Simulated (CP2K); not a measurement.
# CH5OSi (SMILES CO[SiH2]): PM3

What is the vertical electron affinity of CH5OSi at PM3? 

Program for the calculation: CP2K 2026.2.

2 further runs of the same task are left out: 1 that didn't finish, 1 set aside as unsound or not needed.

## (1) The molecule

CH5OSi: 8 atoms, total charge 0, spin state doublet. SMILES: `CO[SiH2]`. The shape is that of a PBE0-D4/def2-TZVP optimisation. This is one conformer, not always the lowest.

Bond lengths: C1–O2 1.409 Å, O2–Si3 1.645 Å, C1–H4 1.091 Å, C1–H5 1.096 Å, C1–H6 1.095 Å, Si3–H7 1.488 Å, Si3–H8 1.499 Å. Angles: C1–O2–Si3 123.9°, O2–C1–H4 108.2°, O2–C1–H5 111.7°, O2–C1–H6 111.1°, O2–Si3–H7 105.9°, O2–Si3–H8 109.8°, H4–C1–H5 108.6°, H4–C1–H6 108.6°, H5–C1–H6 108.7°, H7–Si3–H8 111.1°.

## (2) Energy and forces at PM3

cp2k_ase.py reads:

```python
import numpy as np
from ase import Atoms
from ase.calculators.cp2k import CP2K

atoms = Atoms(['C', 'O', 'Si', 'H', 'H', 'H', 'H', 'H'],
              positions=[(-0.271800, 1.080800, 0.340700),
                         (-0.195600, 0.114500, -0.681700),
                         (-0.003400, -1.496100, -0.407900),
                         (-0.113000, 2.063100, -0.106900),
                         (0.493600, 0.918800, 1.108600),
                         (-1.256300, 1.070300, 0.819300),
                         (0.350800, -2.094700, -1.723600),
                         (1.087900, -1.713800, 0.595800)])
atoms.set_cell([12.3, 14.2, 12.8])
atoms.center()
template = """
&FORCE_EVAL
 METHOD Quickstep
 &DFT
  MULTIPLICITY 2
  UKS T
  &QS
   METHOD PM3
   EPS_DEFAULT 1.0E-10
   &SE
    &COULOMB
     CUTOFF [angstrom] 50
     RC_RANGE [angstrom] 0
    &END COULOMB
    &EXCHANGE
     CUTOFF [angstrom] 50
     RC_RANGE [angstrom] 0
    &END EXCHANGE
   &END SE
  &END QS
  &POISSON
   PERIODIC NONE
   POISSON_SOLVER ANALYTIC
  &END POISSON
  &SCF
   SCF_GUESS ATOMIC
   EPS_SCF 1.0E-06
   MAX_SCF 80
   ADDED_MOS 2
   &DIAGONALIZATION
    ALGORITHM STANDARD
   &END DIAGONALIZATION
   &MIXING
    METHOD DIRECT_P_MIXING
    ALPHA 0.4
   &END MIXING
  &END SCF
  &PRINT
   &MOMENTS
    PERIODIC F
    REFERENCE COM
    MAX_MOMENT 1
   &END MOMENTS
   &MO ON
    ENERGIES T
    OCCUPATION_NUMBERS T
    NDIGITS 6
    &EACH
     QS_SCF 0
    &END EACH
    ADD_LAST NUMERIC
   &END MO
   &HIRSHFELD OFF
   &END HIRSHFELD
  &END PRINT
 &END DFT
 &SUBSYS
 &END SUBSYS
&END FORCE_EVAL
"""
calculator = CP2K(command="cp2k.psmp -s", label="qs", inp=template, basis_set=None, basis_set_file=None, potential_file=None, pseudo_potential=None, xc=None, cutoff=None, max_scf=None, charge=None, uks=False,
            force_eval_method=None, print_level="LOW", poisson_solver=None, stress_tensor=False)
atoms.calc = calculator
print("E / eV:", round(atoms.get_potential_energy(), 6))
forces = atoms.get_forces()
print(np.array2string(forces, precision=5, suppress_small=True))
print("largest force / (eV/A): %.4f" % np.linalg.norm(forces, axis=1).max())
```

Run with:

```console
OMP_NUM_THREADS=1 python cp2k_ase.py
```

What it wrote:

```text
E / eV: -561.350954
[[ 0.09741 -0.94204 -0.23282]
 [-0.49297  2.07851  0.03716]
 [ 0.51898 -0.59183  0.45715]
 [ 0.03915  0.00709 -0.29012]
 [ 0.06284 -0.06284  0.03793]
 [-0.09308 -0.0691  -0.02563]
 [-0.06437 -0.15299 -0.08315]
 [-0.06796 -0.2668   0.09949]]
largest force / (eV/A): 2.1365
```

qs.out:

```text
CP2K| version string:                                       CP2K version 2026.2
 CP2K| Input file name                                                    qs.inp

 GLOBAL| Basis set file name                                           BASIS_SET
 GLOBAL| Potential file name                                           POTENTIAL
 GLOBAL| Coordinate file name                                      __STD_INPUT__
 GLOBAL| Method name                                                        CP2K
 GLOBAL| Project name                                                         qs
 GLOBAL| Run type                                                   ENERGY_FORCE
 GLOBAL| FFT library                                                       FFTW3
 GLOBAL| Diagonalization library                                       ScaLAPACK
 GLOBAL| Global print level                                                  LOW
 GLOBAL| Total number of message passing processes                             1
 GLOBAL| Number of threads for this process                                    1
 GLOBAL| CPU model name                                                  UNKNOWN

 GENERATE|  Preliminary Number of Bonds generated:                             0
 GENERATE|  Achieved consistency in connectivity generation.

 *** WARNING in qs_kind_types.F:2264 :: Information provided in the input ***
 *** file regarding BASIS for KIND <C> will be ignored!                   ***

 *** WARNING in qs_kind_types.F:2264 :: Information provided in the input ***
 *** file regarding BASIS for KIND <O> will be ignored!                   ***

 *** WARNING in qs_kind_types.F:2264 :: Information provided in the input ***
 *** file regarding BASIS for KIND <Si> will be ignored!                  ***

 *** WARNING in qs_kind_types.F:2264 :: Information provided in the input ***
 *** file regarding BASIS for KIND <H> will be ignored!                   ***

[... 61 lines left out ...]
  Step     Update method      Time    Convergence         Total energy    Change
[... 22 lines left out ...]
  *** SCF run converged in    20 steps ***
[... 6 lines left out ...]
  Total energy [eV]:                                         -561.35095376266588
[... 2 lines left out ...]
  Heat of formation [kcal/mol]:                               -37.67588350298624
[... 25 lines left out ...]
 SE_DIPOLE| Dipole type                                             non-periodic
 SE_DIPOLE| Moment [a.u.]          -0.08236320      -0.09998117      -0.37575043
 SE_DIPOLE| Moment [Debye]         -0.20934636      -0.25412675      -0.95506225
 SE_DIPOLE| Derivative [a.u.]       0.00000000       0.00000000       0.00000000

 ENERGY| Total FORCE_EVAL ( QS ) energy [hartree]            -20.629268864892278

 -------------------------------------------------------------------------------
 -                                                                             -
 -                                T I M I N G                                  -
 -                                                                             -
 -------------------------------------------------------------------------------
 SUBROUTINE                       CALLS  ASD         SELF TIME        TOTAL TIME
                                MAXIMUM       AVERAGE  MAXIMUM  AVERAGE  MAXIMUM
 CP2K                                 1  1.0    0.089    0.089    0.178    0.178
 qs_forces                            1  2.0    0.000    0.000    0.072    0.072
 qs_energies                          1  3.0    0.000    0.000    0.068    0.068
 scf_env_do_scf                       1  4.0    0.000    0.000    0.066    0.066
 scf_env_do_scf_inner_loop           20  5.0    0.002    0.002    0.066    0.066
 qs_scf_new_mos                      20  6.0    0.000    0.000    0.048    0.048
 calculate_dm_sparse                 40  7.0    0.000    0.000    0.032    0.032
 cp_dbcsr_plus_fm_fm_t               40  8.0    0.001    0.001    0.031    0.031
 dbcsr_multiply_generic              40  9.0    0.001    0.001    0.024    0.024
 rebuild_ks_matrix                   21  6.9    0.000    0.000    0.014    0.014
 build_se_fock_matrix                21  7.9    0.000    0.000    0.014    0.014
 qs_ks_update_qs_env                 20  6.0    0.000    0.000    0.014    0.014
 make_m2s                            80 10.0    0.001    0.001    0.012    0.012
 build_fock_matrix_coulomb           21  8.9    0.003    0.003    0.011    0.011
 read_input                           1  2.0    0.007    0.007    0.010    0.010
 -------------------------------------------------------------------------------

 -------------------------------------------------------------------------------
```

It took 1.4 s on 1 thread of Arm Neoverse N1, shared host; peak memory 0.13 GiB.

## (3) The singlet anion at the same level

calc.py reads:

```python
import numpy as np
from ase import Atoms
from ase.calculators.cp2k import CP2K

atoms = Atoms(['C', 'O', 'Si', 'H', 'H', 'H', 'H', 'H'],
              positions=[(-0.271800, 1.080800, 0.340700),
                         (-0.195600, 0.114500, -0.681700),
                         (-0.003400, -1.496100, -0.407900),
                         (-0.113000, 2.063100, -0.106900),
                         (0.493600, 0.918800, 1.108600),
                         (-1.256300, 1.070300, 0.819300),
                         (0.350800, -2.094700, -1.723600),
                         (1.087900, -1.713800, 0.595800)])
atoms.set_cell([12.3, 14.2, 12.8])
atoms.center()
cp2k_input = """
&FORCE_EVAL
  METHOD QS
  &DFT
    CHARGE -1
    MULTIPLICITY 1
    &QS
      METHOD PM3
      EPS_DEFAULT 1.0E-10
      &SE
        &COULOMB
          CUTOFF [angstrom] 50
          RC_RANGE [angstrom] 0
        &END COULOMB
        &EXCHANGE
          CUTOFF [angstrom] 50
          RC_RANGE [angstrom] 0
        &END EXCHANGE
      &END SE
    &END QS
    &POISSON
      PERIODIC NONE
      POISSON_SOLVER ANALYTIC
    &END POISSON
    &SCF
      SCF_GUESS ATOMIC
      EPS_SCF 1.0E-06
      MAX_SCF 40
      &OT ON
        MINIMIZER DIIS
        PRECONDITIONER FULL_ALL
      &END OT
      &OUTER_SCF
        EPS_SCF 1.0E-06
        MAX_SCF 5
      &END OUTER_SCF
    &END SCF
    &PRINT
      &MOMENTS
        PERIODIC F
        REFERENCE COM
        MAX_MOMENT 1
      &END MOMENTS
      &MO_CUBES
        NLUMO 5
        NHOMO -1
        WRITE_CUBE F
      &END MO_CUBES
      &HIRSHFELD OFF
      &END HIRSHFELD
    &END PRINT
  &END DFT
  &SUBSYS
  &END SUBSYS
&END FORCE_EVAL
"""
calc = CP2K(command="cp2k.psmp -s", label="qs", inp=cp2k_input, basis_set=None, basis_set_file=None, potential_file=None, pseudo_potential=None, xc=None, cutoff=None, max_scf=None, charge=None, uks=False,
            force_eval_method=None, print_level="LOW", poisson_solver=None, stress_tensor=False)
atoms.calc = calc
print("E / eV:", round(atoms.get_potential_energy(), 6))
forces = atoms.get_forces()
print(np.array2string(forces, precision=5, suppress_small=True))
print("largest force / (eV/A): %.4f" % np.linalg.norm(forces, axis=1).max())
```

Run with:

```console
OMP_NUM_THREADS=1 python calc.py
```

What it wrote:

```text
E / eV: -562.678042
[[ 0.115   -1.61798 -0.6174 ]
 [ 0.06901  4.16937 -0.4049 ]
 [-1.75284 -2.89146  1.77257]
 [ 0.03652  0.08945 -0.25231]
 [ 0.06129  0.00021  0.08727]
 [-0.09628 -0.02662  0.03762]
 [ 0.74626  0.19797 -0.41716]
 [ 0.82104  0.07905 -0.20569]]
largest force / (eV/A): 4.1896
```

qs.out:

```text
CP2K| version string:                                       CP2K version 2026.2
 CP2K| Input file name                                                    qs.inp

 GLOBAL| Basis set file name                                           BASIS_SET
 GLOBAL| Potential file name                                           POTENTIAL
 GLOBAL| Coordinate file name                                      __STD_INPUT__
 GLOBAL| Method name                                                        CP2K
 GLOBAL| Project name                                                         qs
 GLOBAL| Run type                                                   ENERGY_FORCE
 GLOBAL| FFT library                                                       FFTW3
 GLOBAL| Diagonalization library                                       ScaLAPACK
 GLOBAL| Global print level                                                  LOW
 GLOBAL| Total number of message passing processes                             1
 GLOBAL| Number of threads for this process                                    1
 GLOBAL| CPU model name                                                  UNKNOWN

 GENERATE|  Preliminary Number of Bonds generated:                             0
 GENERATE|  Achieved consistency in connectivity generation.

 *** WARNING in qs_kind_types.F:2264 :: Information provided in the input ***
 *** file regarding BASIS for KIND <C> will be ignored!                   ***

 *** WARNING in qs_kind_types.F:2264 :: Information provided in the input ***
 *** file regarding BASIS for KIND <O> will be ignored!                   ***

 *** WARNING in qs_kind_types.F:2264 :: Information provided in the input ***
 *** file regarding BASIS for KIND <Si> will be ignored!                  ***

 *** WARNING in qs_kind_types.F:2264 :: Information provided in the input ***
 *** file regarding BASIS for KIND <H> will be ignored!                   ***

[... 66 lines left out ...]
  Step     Update method      Time    Convergence         Total energy    Change
[... 14 lines left out ...]
  Total energy [eV]:                                         -562.67208593600071
[... 2 lines left out ...]
  Heat of formation [kcal/mol]:                               -68.14191759225317
[... 1 line left out ...]
  outer SCF iter =    1 RMS gradient =   0.16E-02 energy =        -20.6778195810
[... 12 lines left out ...]
  Step     Update method      Time    Convergence         Total energy    Change
[... 7 lines left out ...]
  *** SCF run converged in     9 steps ***
[... 6 lines left out ...]
  Total energy [eV]:                                         -562.67804159849629
[... 2 lines left out ...]
  Heat of formation [kcal/mol]:                               -68.27925844298569
[... 1 line left out ...]
  outer SCF iter =    2 RMS gradient =   0.17E-06 energy =        -20.6780384476
  outer SCF loop converged in   2 iterations or   49 steps

 SE_DIPOLE| Dipole type                                             non-periodic
 SE_DIPOLE| Moment [a.u.]          -0.67408924      -2.09724098      -0.20331696
 SE_DIPOLE| Moment [Debye]         -1.71336378      -5.33065435      -0.51678012
 SE_DIPOLE| Derivative [a.u.]       0.00000000       0.00000000       0.00000000

 *** WARNING in qs_scf_post_se.F:140 :: Printing of MO cube files not ***
 *** implemented for Semi-Empirical method.                           ***

 ENERGY| Total FORCE_EVAL ( QS ) energy [hartree]            -20.678038447608891

 -------------------------------------------------------------------------------
 -                                                                             -
 -                                T I M I N G                                  -
 -                                                                             -
 -------------------------------------------------------------------------------
 SUBROUTINE                       CALLS  ASD         SELF TIME        TOTAL TIME
                                MAXIMUM       AVERAGE  MAXIMUM  AVERAGE  MAXIMUM
 CP2K                                 1  1.0    0.086    0.086    0.644    0.644
 qs_forces                            1  2.0    0.000    0.000    0.543    0.543
 qs_energies                          1  3.0    0.000    0.000    0.539    0.539
 scf_env_do_scf                       1  4.0    0.000    0.000    0.535    0.535
 scf_env_do_scf_inner_loop           49  5.0    0.004    0.004    0.522    0.522
 qs_scf_new_mos                      49  6.0    0.000    0.000    0.474    0.474
 qs_scf_loop_do_ot                   49  7.0    0.000    0.000    0.473    0.473
 ot_scf_mini                         49  8.0    0.001    0.001    0.452    0.452
 dbcsr_multiply_generic            1063 11.3    0.028    0.028    0.413    0.413
 ot_mini                             49  9.0    0.000    0.000    0.313    0.313
 qs_ot_get_derivative                49 10.0    0.000    0.000    0.244    0.244
 make_m2s                          2126 12.3    0.013    0.013    0.166    0.166
 qs_ot_get_derivative_diag           39 11.0    0.001    0.001    0.155    0.155
 multiply_cannon                   1063 12.3    0.068    0.068    0.118    0.118
 qs_ot_get_p                         51  8.9    0.000    0.000    0.100    0.100
 -------------------------------------------------------------------------------

 -------------------------------------------------------------------------------
```

Wall time 1.9 s (1 thread of Arm Neoverse N1, shared host); peak memory 0.13 GiB.

## (4) Summary of results

At PM3:

```
                                          quantity           value
                      doublet CH5OSi: total energy    -20.62927 Eh
                     doublet CH5OSi: dipole moment          1.01 D
doublet CH5OSi: HOMO energy (highest over α and β)        -7.73 eV
 doublet CH5OSi: LUMO energy (lowest over α and β)        -1.25 eV
                 doublet CH5OSi: heat of formation  -37.7 kcal/mol
                       singlet anion: total energy    -20.67804 Eh
                  singlet anion: heat of formation  -68.3 kcal/mol
 vertical electron affinity (to the singlet anion)        1.327 eV
```

In words: At fixed nuclei the extra electron is bound by 1.33 eV (31 kcal/mol). A minimal valence basis can't be trusted even for the sign of an electron affinity.
